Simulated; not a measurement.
A geometry optimisation was started from the structure below. O(CH3)2, start shape: bent 150.

```xyz
9

O      0.0000     0.0000    -0.3789
C      1.3273     0.0000    -0.0233
H      1.4129     0.0000     1.0634
H      1.8118    -0.8898    -0.4253
H      1.8118     0.8898    -0.4253
C     -1.3273     0.0000    -0.0233
H     -1.9447     0.0000    -0.9216
H     -1.5458    -0.8898     0.5671
H     -1.5458     0.8898     0.5671
```
Charge 0, spin multiplicity 1.

Method: PBE/def2-TZVP, restricted.

After 8 energy evaluations the energy has fallen by 86.1 kJ/mol and the intended bonds are there, in a shape that is bent, 114°. The end point (Cs): first-order saddle, 233i cm⁻¹. The lowest imaginary mode moves mainly H4, H5, H3. The symmetry of the start probably held the run here.
Followed downhill from there, the structure relaxes by a further 10.76 kJ/mol and now the bonds are those of the previous point, in a shape that is bent, 112° (now against before: another conformation, C–O–C–H torsions 61/180° against 0/61/120/180°). The end point (C2v): minimum.

Final distances O1–C2 1.415 Å, O1–C6 1.415 Å; angles at O1 112°.

Bonds are judged by distance (1.2 times the sum of covalent radii, 1.32 for bridging hydrogen, 1.5 where pieces are held stiffly; atoms across a flat four-ring of two O, N, S or halogen bridges, and doubly bridged s-block atoms, are not joined).
